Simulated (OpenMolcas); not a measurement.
**HS (SMILES [SH]), step by step**

We compute a series of 17 runs (UHF/ANO-R0, CASSCF(7,5)/ANO-R1, SC-NEVPT2(7,5)/ANO-R1, MRACPF(7,5)/ANO-R1, MC-PDFT[tOreLYP](7,5)/ANO-R1, RASSCF(7,5)/ANO-R1, CASPT2(7,5)/ANO-R1, MC-PDFT[trevPBE](7,5)/ANO-R1, and more) of HS. 

The results are computed with OpenMolcas 26.06.

1 further run of the same task is left out (set aside as unsound or not needed).

## (1) The molecule

HS: 2 atoms, total charge 0, spin state doublet. SMILES: `[SH]`. The shape is that of a GFN2-xTB optimisation.

Bond lengths: S1–H2 1.330 Å.

## (2) A single-point energy at UHF/ANO-R0 (sfX2C) (run 1)

struct.xyz

```xyz
2

S      0.568010    -0.185670     0.292090
H     -0.568010     0.185670    -0.292090
```

step1.input

```
* HS Hartree-Fock
>>> EXPORT MOLCAS_PRINT=2
&GATEWAY
Coord=struct.xyz
Basis=ANO-R0
Group=NoSym
&SEWARD
&SCF
UHF
Spin=2
PrOrbitals=1 2
```

Launch:

```sh
$ export MOLCAS_MEM=1860
$ pymolcas step1.input > step1.log
```

Output, cut to the lines that bear on the results:

```text
--- Start Module: gateway ---
[...]
--- Stop Module: gateway /rc=_RC_ALL_IS_WELL_ ---
--- Start Module: seward ---
[...]
      Basis functions           10
--- Stop Module: seward /rc=_RC_ALL_IS_WELL_ ---
--- Start Module: scf ---
[...]
       Convergence after   8 Iterations
[...]
::    Total SCF energy                               -399.0197577244
[...]
      Total spin, S                                     0.5010668058
[...]
      Total electronic charge=   17.000000
      Total            charge=   -0.000000
[...]
      Dipole Moment (debye):
      Origin of the operator (angstrom)=    0.5333   -0.1743    0.2742
                   X= -6.4089E-01               Y=  2.0949E-01               Z= -3.2957E-01           Total=  7.5050E-01
      Quadrupole Moment (debye*angstrom):
[...]
--- Stop Module: scf /rc=_RC_ALL_IS_WELL_ ---
[...]
```

Wall time 2 s (1 thread of Arm Neoverse V1, shared host); peak memory 0.37 GiB.

## (3) The excited states at CASSCF(7,5)/ANO-R1 (sfX2C, 6 states averaged) (run 2)

struct.xyz is that of step 2.

step2.inp

```
&GATEWAY
 Coord = struct.xyz
 Basis = ANO-R0
 Group = NoSym

&SEWARD

&RASSCF
 FileOrb = $CurrDir/step1.UnaOrb
 Spin = 2
 Nactel = 7 0 0
 Inactive = 5
 Ras2 = 5
 CIRoot = 6 6 1
 OrbListing = Nothing
>>> COPY $Project.RunFile RUNFIL1
>>> COPY $Project.RasOrb INPORB

&GATEWAY
 Coord = struct.xyz
 Basis = ANO-R1
 Group = NoSym

&SEWARD
>>> COPY $Project.RunFile RUNFIL2

&EXPBAS

&RASSCF
 FileOrb = $Project.ExpOrb
 Spin = 2
 Nactel = 7 0 0
 Inactive = 5
 Ras2 = 5
 CIRoot = 6 6 1
 OrbListing = Nothing
 OrbAppear = Compact
```

Launch:

```sh
$ export MOLCAS_MEM=1860
$ pymolcas step2.inp > step2.log
```

Output, cut to the lines that bear on the results:

```text
--- Start Module: gateway ---
[...]
--- Stop Module: gateway /rc=_RC_ALL_IS_WELL_ ---
[...]
      Basis functions           10
[...]
      Number of active orbitals                  5
[...]
      Spin quantum number                      0.5
[...]
      Active orbitals                            5
[...]
      Number of CSFs                            40
[...]
      Number of root(s) required                 6
[...]
      Convergence after  4 iterations
[...]
      printout of CI-coefficients larger than  0.05 for root  1
      energy=    -399.030469
      conf/sym  11111     Coeff  Weight
             7  2u220  -0.98994 0.97998
            31  uu22d  -0.08858 0.00785
            40  0u222  -0.08655 0.00749
[...]
      Natural orbitals and occupation numbers for root  1
      sym 1:   1.979454   1.000000   1.998071   1.999083   0.023393
      Natural orbitals and occupation numbers for root  2
      sym 1:   1.979454   1.999083   1.998071   1.000000   0.023393
      Natural orbitals and occupation numbers for root  3
      sym 1:   0.999829   1.998528   1.987875   1.998528   0.015241
[...]
::    RASSCF root number  1 Total energy:   -399.03046939
::    RASSCF root number  2 Total energy:   -399.03046939
[...]
      Basis functions           23
[...]
--- Start Module: expbas ---
[...]
--- Stop Module: expbas /rc=_RC_ALL_IS_WELL_ ---
[...]
      Convergence after 15 iterations
[...]
      Natural orbitals and occupation numbers for root  3
      sym 1:   1.001064   1.998076   1.992771   1.998076   0.010012
      Natural orbitals and occupation numbers for root  4
      sym 1:   2.000000   1.000000   2.000000   1.000000   1.000000
      Natural orbitals and occupation numbers for root  5
      sym 1:   2.000000   1.000000   2.000000   1.000000   1.000000
      Natural orbitals and occupation numbers for root  6
      sym 1:   2.000000   1.000000   2.000000   1.000000   1.000000
      ************************************************************************************************************************
      *                                                    Final results                                                     *
[...]
::    RASSCF root number  3 Total energy:   -399.01580988
::    RASSCF root number  4 Total energy:   -398.93886789
::    RASSCF root number  5 Total energy:   -398.91194827
::    RASSCF root number  6 Total energy:   -398.91194827
[...]
      Total electronic charge=   17.000000
      Total            charge=   -0.000000
[...]
```

It took 7.5 s on 1 thread of Arm Neoverse V1, shared host; peak memory 0.37 GiB.

The roots found:

```
excited state  energy (eV)
            1        4.556
            2        6.650
            3        7.382
            4        7.382
```

Runs 3 to 7 aren't shown in full; the table further down has their settings and results.

## (4) An optimisation with harmonic vibrations at CASSCF(7,5)/ANO-R1 (sfX2C) (run 8)

struct.xyz is that of step 3.

step8.input

```
>>> EXPORT MOLCAS_PRINT=2

&GATEWAY
 Coord = struct.xyz
 Basis = ANO-R1
 Group = NoSym
>>> COPY $CurrDir/step2.RasOrb $Project.RasOrb
>>> EXPORT MOLCAS_MAXITER=40
>>> Do While

&SEWARD

&RASSCF
 FileOrb = $Project.RasOrb
 Spin = 2
 Nactel = 7 0 0
 Inactive = 5
 Ras2 = 5
 OrbListing = Nothing
 OrbAppear = Compact

&SLAPAF
>>> EndDo
>>> COPY $Project.Opt.xyz $CurrDir/final.xyz
>>> COPY $Project.slapaf.h5 $CurrDir/final.slapaf.h5

&MCKINLEY

&MCLR
 Thermochemistry
 1
 1.0
 298.15
 End of PT
```

Launch:

```sh
$ export MOLCAS_MEM=1860
$ pymolcas step8.input > step8.log
```

Output, cut to the lines that bear on the results:

```text
--- Start Module: gateway ---
[...]
--- Stop Module: gateway /rc=_RC_ALL_IS_WELL_ ---
[...]
      Basis functions           23
[...]
      Number of active orbitals                  5
[...]
      Spin quantum number                      0.5
[...]
      Active orbitals                            5
[...]
      Number of CSFs                            40
[...]
      Number of root(s) required                 1
[...]
      Convergence after 15 iterations
[...]
      printout of CI-coefficients larger than  0.05 for root  1
      energy=    -399.198417
      conf/sym  11111     Coeff  Weight
             1  222u0  -0.99265 0.98536
            26  022u2  -0.10367 0.01075
      Natural orbitals and occupation numbers for root  1
      sym 1:   1.978105   1.999596   1.996107   1.000000   0.026192
      ************************************************************************************************************************
      *                                                    Final results                                                     *
[...]
::    RASSCF root number  1 Total energy:   -399.19841745
[...]
      Convergence after  4 iterations
[...]
      Natural orbitals and occupation numbers for root  1
      sym 1:   1.975868   1.999601   1.996460   1.000000   0.028071
      ************************************************************************************************************************
      *                                                    Final results                                                     *
[...]
::    RASSCF root number  1 Total energy:   -399.19881171
[...]
      Total electronic charge=   17.000000
      Total            charge=   -0.000000
[...]
      Dipole Moment (debye):
      Origin of the operator (angstrom)=    0.5447   -0.1780    0.2801
                   X= -7.7545E-01               Y=  2.5348E-01               Z= -3.9876E-01           Total=  9.0807E-01
      Quadrupole Moment (debye*angstrom):
[...]
--- Start Module: mclr ---
[...]
     Frequency:       i18.96    i18.80     i0.00      0.00      0.00   2633.82
[...]
        Frequency:          i18.96 cm-1
      ---------------------------------
[...]
        Frequency:           i0.00 cm-1
      ---------------------------------
[...]
        Frequency:            0.00 cm-1
      ---------------------------------
[...]
        Frequency:            0.00 cm-1
      ---------------------------------
[...]
        Frequency:         2633.82 cm-1
      ---------------------------------
[...]
```

Wall time 14 s (1 thread of Arm Neoverse V1, shared host); peak memory 0.41 GiB.

Runs 9 to 16 aren't shown in full; the table further down has their settings and results.

(Continued in part 2 of 2.)
